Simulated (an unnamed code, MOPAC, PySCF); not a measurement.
Species: trifluoromethane, CHF3, charge 0, multiplicity 1. SMILES: FC(F)F
Structure (B3LYP-D3(BJ)/def2-TZVP (unnamed code) minimum search):
```xyz
5

C      0.0005     0.0013     0.3394
H      0.0023     0.0053     1.4297
F      0.0060     1.2554    -0.1331
F      1.0843    -0.6338    -0.1277
F     -1.0909    -0.6231    -0.1243
```
Charge 0, spin multiplicity 1.

Unscaled harmonic wavenumbers (cm⁻¹) in rising order, each level at the stationary point that it reaches from this structure (no distance between atoms moves by over 0.3 Å); the order of modes can differ between levels, and a negative number is imaginary. B3LYP-D3(BJ)/def2-TZVP (PySCF, at the structure above): 501, 501, 693, 1133, 1138, 1138, 1389, 1389, 3122.

PM7 (MOPAC): 419, 419, 586, 1174, 1174, 1296, 1466, 1466, 2594. Zero-point energy 15.1 against 15.7 kcal/mol; where all levels lie over 400 cm⁻¹, the wavenumbers are on average 0.963 times those of B3LYP-D3(BJ)/def2-TZVP.

HF/3-21G (unnamed code): 523, 523, 716, 1218, 1331, 1331, 1590, 1590, 3424. Zero-point energy 17.5 against 15.7 kcal/mol; where all levels lie over 400 cm⁻¹, the wavenumbers are on average 1.102 times those of B3LYP-D3(BJ)/def2-TZVP.

HF/6-31G* (unnamed code): 551, 551, 762, 1262, 1328, 1328, 1583, 1583, 3401. Zero-point energy 17.7 against 15.7 kcal/mol; where all levels lie over 400 cm⁻¹, the wavenumbers are on average 1.124 times those of B3LYP-D3(BJ)/def2-TZVP.
